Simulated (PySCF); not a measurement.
Gas-phase reaction: 2 ethylsilane + C₄H₈ (1-butene) = 2 CH₃SiH₂ + 2 C₃H₇ (n-propyl)

Energies from PySCF, thermal terms from the rigid-rotor harmonic-oscillator model, ideal gas at 1 bar. S°(298 K) at PBE0/def2-TZVP differs from the NASA 1993 table for C₄H₈ (1-butene) (-15 J/mol/K); whether the harmonic model or the table's entry is off was not settled. † marks an energy on the PBE0/def2-TZVP geometry and frequencies; other levels use their own. 6-31G* has spherical d functions here. Open shells (unrestricted): CH₃SiH₂ (multiplicity 2), C₃H₇ (n-propyl) (multiplicity 2); the rest are closed-shell singlets. B3LYP is the form with VWN-RPA correlation. No R ln 2 is added for the mirror-image form of C₃H₇ (n-propyl). CH₃SiH₂: computed as isolated molecules; such fragments, hydroxides, amides, oligomers or adducts are transient or little studied in the gas. The harmonic model lacks anharmonicity and excited electronic states, which grow with temperature; levels with a mode under 35 cm⁻¹ are left out. Internal rotation in ethylsilane, C₄H₈ (1-butene), CH₃SiH₂, C₃H₇ (n-propyl) is treated as a harmonic vibration of one conformer, which makes the entropy rough.

ΔH° and ΔS° at 298 K: B3LYP/def2-TZVP† 511 kJ, 223 J/K; BLYP/def2-TZVP† 504 kJ, 223 J/K; HF/6-31G* 359 kJ, 218 J/K; M06-2X/def2-TZVP† 538 kJ, 223 J/K.

Question: With the heat capacities included, give log10 K (1 bar) at 600, 800, 1000, 1600, 1800 K from B3LYP/def2-TZVP†, BLYP/def2-TZVP†, HF/6-31G*, M06-2X/def2-TZVP†.

Answer: 
```
T (K)  B3LYP/def2-TZVP†  BLYP/def2-TZVP†  HF/6-31G*  M06-2X/def2-TZVP†
-----  ----------------  ---------------  ---------  -----------------
600               -32.7            -32.1      -19.7              -35.0
800               -21.5            -21.1      -11.8              -23.2
1000              -14.8            -14.5       -7.1              -16.2
1600               -4.9             -4.7       -0.1               -5.7
1800               -3.1             -2.9        1.2               -3.8
```
